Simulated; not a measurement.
Results of Hartree–Fock (plane waves, PAW) for CsCl-type TlCl.

Settings: plane-wave cutoff 460 eV, 8×8×8 k mesh, Fermi–Dirac smearing 0.01 eV, scalar-relativistic PAW data made under PBE.

Pressure at four volumes; x = ln(V/35.738 Å³). One pressure is withheld.

| V (Å³/atom) | x | P (GPa) |
|---|---|---|
| 33.870 | -0.0537 | ? |
| 34.761 | -0.0277 | 0.391 |
| 35.738 | 0.0000 | -0.035 |
| 37.435 | 0.0464 | -0.629 |

Pass a parabola P(x) through the three rows shown, estimate the bulk modulus and its pressure derivative near zero pressure, and predict the withheld pressure.

Slopes between the rows: (-0.035 − (0.391))/(0.0000 − (-0.0277)) = -15.38 and (-0.629 − (-0.035))/(0.0464 − (0.0000)) = -12.80 GPa. Their difference over the span 0.0741 is c = 2.58/0.0741 = 34.8 GPa, so P(x) = 0.391 + (-15.38)(x − (-0.0277)) + 34.8 (x − (-0.0277))(x − (0.0000)). At the middle row B = −dP/dx = −[-15.38 + 34.8 × 0.0277] = 14.4 GPa, and B′ = dB/dP = 2c/B = 4.8. At x = -0.0537 the parabola gives 0.839 GPa; the run gives 0.846 GPa. The Birch–Murnaghan fit to the energies at all volumes has B0 = 14.5 GPa and B′ = 5.0.

Note: the cell's volume is over a tenth larger than the measured one. Hartree–Fock leaves out electron correlation, dispersion included, and so binds this crystal of large, polarisable ions too weakly.

Spin–orbit coupling is not included; it can shift volumes and moduli of such heavy elements.
